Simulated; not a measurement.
**Molecular dynamics of H₈N₂Si**

input.yaml

```yaml
crystal:
  periodic: [false, false, false]
  atoms:
    - { symbol: Si, position_ang: [-0.5784, -0.3742, 0.2358] }
    - { symbol: H, position_ang: [-0.2408, 1.4688, 0.3676] }
    - { symbol: H, position_ang: [-0.6215, -1.7359, -0.3397] }
    - { symbol: H, position_ang: [-1.9839, -0.0536, 0.4643] }
    - { symbol: "N", position_ang: [0.642, -0.6035, 1.4253] }
    - { symbol: H, position_ang: [0.1175, 1.4829, -0.5482] }
    - { symbol: "N", position_ang: [0.2579, 0.5312, -1.4904] }
    - { symbol: H, position_ang: [0.7351, -1.5174, 1.8375] }
    - { symbol: H, position_ang: [0.8206, 0.1097, 2.1112] }
    - { symbol: H, position_ang: [-0.3226, 0.5065, -2.3192] }
    - { symbol: H, position_ang: [1.1742, 0.1855, -1.7441] }
magnetization:
  spin_polarized: true
basis:
  gaussian: { orbitals: STO-3G }
hamiltonian:
  xc: { name: BHLYP }
md:
  timestep: 0.5
  n_steps: 150
  ensemble: nve
  temperature: 100.0
  initial_velocities: maxwell_boltzmann
  seed: 18874
```

Launched with:

```bash
$ dft run input.yaml --threads 1 --pin off --max-ram 2048MiB --backend cpu --events-out ev --progress --plain --runs-dir out
```

It starts from a rough guess of a transition structure, not a stationary point.

Output, in part (one step line in 3, the closing report, with atoms numbered from 0):

```
md step     0: t =     0.00 fs  T =   100.0 K  F+E_penalty+E_count = -10851.32356347 eV  E_kin = 0.116334 eV  conserved = -10851.20722947 eV  (23 SCF iters)
md step     3: t =     1.50 fs  T =   157.5 K  F+E_penalty+E_count = -10851.39265509 eV  E_kin = 0.183255 eV  conserved = -10851.20940020 eV  (29 SCF iters)
md step     6: t =     3.00 fs  T =   215.3 K  F+E_penalty+E_count = -10851.45980375 eV  E_kin = 0.250520 eV  conserved = -10851.20928387 eV  (29 SCF iters)
md step     9: t =     4.50 fs  T =   263.0 K  F+E_penalty+E_count = -10851.51389862 eV  E_kin = 0.305902 eV  conserved = -10851.20799641 eV  (27 SCF iters)
md step    12: t =     6.00 fs  T =   414.7 K  F+E_penalty+E_count = -10851.69189418 eV  E_kin = 0.482412 eV  conserved = -10851.20948255 eV  (26 SCF iters)
md step    15: t =     7.50 fs  T =   568.8 K  F+E_penalty+E_count = -10851.87045560 eV  E_kin = 0.661722 eV  conserved = -10851.20873360 eV  (26 SCF iters)
md step    18: t =     9.00 fs  T =   839.2 K  F+E_penalty+E_count = -10852.18321914 eV  E_kin = 0.976221 eV  conserved = -10851.20699832 eV  (26 SCF iters)
md step    21: t =    10.50 fs  T =  1357.2 K  F+E_penalty+E_count = -10852.78957006 eV  E_kin = 1.578908 eV  conserved = -10851.21066234 eV  (26 SCF iters)
md step    24: t =    12.00 fs  T =  1810.8 K  F+E_penalty+E_count = -10853.31674410 eV  E_kin = 2.106520 eV  conserved = -10851.21022442 eV  (25 SCF iters)
md step    27: t =    13.50 fs  T =  2178.0 K  F+E_penalty+E_count = -10853.74393906 eV  E_kin = 2.533741 eV  conserved = -10851.21019795 eV  (26 SCF iters)
md step    30: t =    15.00 fs  T =  2495.0 K  F+E_penalty+E_count = -10854.11304303 eV  E_kin = 2.902475 eV  conserved = -10851.21056781 eV  (24 SCF iters)
md step    33: t =    16.50 fs  T =  2654.0 K  F+E_penalty+E_count = -10854.30051700 eV  E_kin = 3.087453 eV  conserved = -10851.21306364 eV  (24 SCF iters)
md step    36: t =    18.00 fs  T =  2519.0 K  F+E_penalty+E_count = -10854.13919818 eV  E_kin = 2.930437 eV  conserved = -10851.20876081 eV  (22 SCF iters)
md step    39: t =    19.50 fs  T =  2392.3 K  F+E_penalty+E_count = -10853.99549508 eV  E_kin = 2.783098 eV  conserved = -10851.21239746 eV  (25 SCF iters)
md step    42: t =    21.00 fs  T =  2054.0 K  F+E_penalty+E_count = -10853.59887845 eV  E_kin = 2.389473 eV  conserved = -10851.20940555 eV  (25 SCF iters)
md step    45: t =    22.50 fs  T =  1736.2 K  F+E_penalty+E_count = -10853.22802256 eV  E_kin = 2.019818 eV  conserved = -10851.20820486 eV  (25 SCF iters)
md step    48: t =    24.00 fs  T =  1640.3 K  F+E_penalty+E_count = -10853.11654324 eV  E_kin = 1.908172 eV  conserved = -10851.20837100 eV  (25 SCF iters)
md step    51: t =    25.50 fs  T =  1715.3 K  F+E_penalty+E_count = -10853.20483922 eV  E_kin = 1.995429 eV  conserved = -10851.20941022 eV  (24 SCF iters)
md step    54: t =    27.00 fs  T =  1902.0 K  F+E_penalty+E_count = -10853.42063913 eV  E_kin = 2.212667 eV  conserved = -10851.20797228 eV  (22 SCF iters)
md step    57: t =    28.50 fs  T =  2256.8 K  F+E_penalty+E_count = -10853.83798260 eV  E_kin = 2.625387 eV  conserved = -10851.21259544 eV  (24 SCF iters)
md step    60: t =    30.00 fs  T =  2394.3 K  F+E_penalty+E_count = -10853.99614914 eV  E_kin = 2.785391 eV  conserved = -10851.21075813 eV  (25 SCF iters)
md step    63: t =    31.50 fs  T =  2400.5 K  F+E_penalty+E_count = -10854.00166605 eV  E_kin = 2.792653 eV  conserved = -10851.20901318 eV  (24 SCF iters)
md step    66: t =    33.00 fs  T =  2429.4 K  F+E_penalty+E_count = -10854.03789107 eV  E_kin = 2.826254 eV  conserved = -10851.21163716 eV  (25 SCF iters)
md step    69: t =    34.50 fs  T =  2288.6 K  F+E_penalty+E_count = -10853.87237447 eV  E_kin = 2.662376 eV  conserved = -10851.20999821 eV  (24 SCF iters)
md step    72: t =    36.00 fs  T =  2110.6 K  F+E_penalty+E_count = -10853.66376549 eV  E_kin = 2.455327 eV  conserved = -10851.20843807 eV  (25 SCF iters)
md step    75: t =    37.50 fs  T =  2020.7 K  F+E_penalty+E_count = -10853.56105067 eV  E_kin = 2.350817 eV  conserved = -10851.21023318 eV  (26 SCF iters)
md step    78: t =    39.00 fs  T =  1875.1 K  F+E_penalty+E_count = -10853.39117000 eV  E_kin = 2.181425 eV  conserved = -10851.20974455 eV  (28 SCF iters)
md step    81: t =    40.50 fs  T =  1743.9 K  F+E_penalty+E_count = -10853.23607905 eV  E_kin = 2.028701 eV  conserved = -10851.20737805 eV  (25 SCF iters)
md step    84: t =    42.00 fs  T =  1772.3 K  F+E_penalty+E_count = -10853.27289961 eV  E_kin = 2.061841 eV  conserved = -10851.21105831 eV  (26 SCF iters)
md step    87: t =    43.50 fs  T =  1695.2 K  F+E_penalty+E_count = -10853.18034570 eV  E_kin = 1.972106 eV  conserved = -10851.20823962 eV  (26 SCF iters)
md step    90: t =    45.00 fs  T =  1728.3 K  F+E_penalty+E_count = -10853.21972035 eV  E_kin = 2.010576 eV  conserved = -10851.20914417 eV  (22 SCF iters)
md step    93: t =    46.50 fs  T =  1831.0 K  F+E_penalty+E_count = -10853.33981120 eV  E_kin = 2.130021 eV  conserved = -10851.20978988 eV  (26 SCF iters)
md step    96: t =    48.00 fs  T =  1891.9 K  F+E_penalty+E_count = -10853.41022325 eV  E_kin = 2.200900 eV  conserved = -10851.20932350 eV  (26 SCF iters)
md step    99: t =    49.50 fs  T =  2003.5 K  F+E_penalty+E_count = -10853.53842227 eV  E_kin = 2.330750 eV  conserved = -10851.20767192 eV  (26 SCF iters)
md step   102: t =    51.00 fs  T =  2254.9 K  F+E_penalty+E_count = -10853.83510231 eV  E_kin = 2.623164 eV  conserved = -10851.21193838 eV  (25 SCF iters)
md step   105: t =    52.50 fs  T =  2324.8 K  F+E_penalty+E_count = -10853.91313434 eV  E_kin = 2.704481 eV  conserved = -10851.20865341 eV  (25 SCF iters)
md step   108: t =    54.00 fs  T =  2424.7 K  F+E_penalty+E_count = -10854.03211258 eV  E_kin = 2.820782 eV  conserved = -10851.21133105 eV  (22 SCF iters)
md step   111: t =    55.50 fs  T =  2391.7 K  F+E_penalty+E_count = -10853.99387240 eV  E_kin = 2.782365 eV  conserved = -10851.21150699 eV  (25 SCF iters)
md step   114: t =    57.00 fs  T =  2169.5 K  F+E_penalty+E_count = -10853.73333002 eV  E_kin = 2.523843 eV  conserved = -10851.20948653 eV  (24 SCF iters)
md step   117: t =    58.50 fs  T =  1979.0 K  F+E_penalty+E_count = -10853.51110908 eV  E_kin = 2.302203 eV  conserved = -10851.20890561 eV  (24 SCF iters)
md step   120: t =    60.00 fs  T =  1876.4 K  F+E_penalty+E_count = -10853.39407107 eV  E_kin = 2.182884 eV  conserved = -10851.21118719 eV  (24 SCF iters)
md step   123: t =    61.50 fs  T =  1753.0 K  F+E_penalty+E_count = -10853.24622360 eV  E_kin = 2.039325 eV  conserved = -10851.20689816 eV  (22 SCF iters)
md step   126: t =    63.00 fs  T =  1903.3 K  F+E_penalty+E_count = -10853.42456401 eV  E_kin = 2.214213 eV  conserved = -10851.21035067 eV  (24 SCF iters)
md step   129: t =    64.50 fs  T =  2056.0 K  F+E_penalty+E_count = -10853.60309550 eV  E_kin = 2.391874 eV  conserved = -10851.21122174 eV  (24 SCF iters)
md step   132: t =    66.00 fs  T =  2105.8 K  F+E_penalty+E_count = -10853.65846653 eV  E_kin = 2.449817 eV  conserved = -10851.20864936 eV  (25 SCF iters)
md step   135: t =    67.50 fs  T =  2262.8 K  F+E_penalty+E_count = -10853.84257752 eV  E_kin = 2.632354 eV  conserved = -10851.21022376 eV  (24 SCF iters)
md step   138: t =    69.00 fs  T =  2372.3 K  F+E_penalty+E_count = -10853.97057966 eV  E_kin = 2.759820 eV  conserved = -10851.21076002 eV  (24 SCF iters)
md step   141: t =    70.50 fs  T =  2379.9 K  F+E_penalty+E_count = -10853.97799604 eV  E_kin = 2.768599 eV  conserved = -10851.20939729 eV  (24 SCF iters)
md step   144: t =    72.00 fs  T =  2416.4 K  F+E_penalty+E_count = -10854.02153799 eV  E_kin = 2.811100 eV  conserved = -10851.21043829 eV  (25 SCF iters)
md step   147: t =    73.50 fs  T =  2364.4 K  F+E_penalty+E_count = -10853.96174878 eV  E_kin = 2.750593 eV  conserved = -10851.21115542 eV  (26 SCF iters)
md step   150: t =    75.00 fs  T =  2174.2 K  F+E_penalty+E_count = -10853.73714427 eV  E_kin = 2.529301 eV  conserved = -10851.20784289 eV  (23 SCF iters)
Total energy: -10853.73732108 eV, -398.8674896222 hartree
Atom 0 at    -0.595935    -0.682383     0.101171 Å, force     1.281991     0.805541    -3.302835 eV/Å
Atom 1 at     0.282035     9.114673     2.676822 Å, force    -0.493361    -1.492958     0.301514 eV/Å
Atom 2 at    -0.989566    -2.071530    -0.157141 Å, force     0.135168     0.708066     0.395549 eV/Å
Atom 3 at    -1.704408     0.143030     0.548712 Å, force     0.054705    -0.288176    -0.679954 eV/Å
Atom 4 at     0.653115    -0.543986     1.261963 Å, force     0.968130     0.120408     1.991020 eV/Å
Atom 5 at     0.049368     8.410474     2.818902 Å, force     0.493379     1.493010    -0.301539 eV/Å
Atom 6 at     0.253834     0.096903    -1.469421 Å, force    -0.585729    -1.803047    -0.124329 eV/Å
Atom 7 at     0.733986    -1.229279     2.051852 Å, force    -0.228508     0.499694    -0.863607 eV/Å
Atom 8 at     0.726969     0.411600     1.691383 Å, force    -0.032424    -0.920978    -0.463949 eV/Å
Atom 9 at    -0.266967    -0.196623    -2.382335 Å, force     0.442898     0.379351     1.810230 eV/Å
Atom 10 at     1.237791    -0.341308    -1.689553 Å, force    -2.036247     0.499088     1.237899 eV/Å
Dipole moment:    -0.237257    -0.321419     0.206101 e Å
```

All steps were run. The conserved energy stayed within 0.57 meV per atom of its start (net change -0.056 meV per atom), so the integration is sound. The system heated up, since it started high on the potential surface and ran downhill. A run of 0.075 ps of so small a system gives no equilibrium averages. The orbitals stay closed-shell, which can raise the energy where a bond breaks towards radicals; this wasn't checked here. Limits of this set-up: minimal basis.

The step under study would form Si1–N7, H2–H6 and break Si1–H2, H6–N7. These pairs go: Si1–N7 2.12 → 1.95 Å, H2–H6 0.98 → 0.76 Å, Si1–H2 1.88 → 10.17 Å, H6–N7 1.35 → 9.36 Å. In the last frame they stand as after the step (other bonds may differ from the relaxed reactants and products). It ends as H2 + H6N2Si. Pairs count as bonded within 1.25 times the sum of covalent radii (0.12 Å more for H–H).

Last frame:

```xyz
11
Properties=species:S:1:pos:R:3
Si -0.596 -0.682 0.101
H 0.282 9.115 2.677
H -0.990 -2.071 -0.157
H -1.704 0.143 0.549
N 0.653 -0.544 1.262
H 0.049 8.411 2.819
N 0.254 0.097 -1.469
H 0.734 -1.229 2.052
H 0.727 0.412 1.691
H -0.267 -0.197 -2.382
H 1.238 -0.341 -1.690
```

Time of the run: 4.9 min on 1 thread of Arm Neoverse V1 (shared host), peak memory 0.11 GiB.
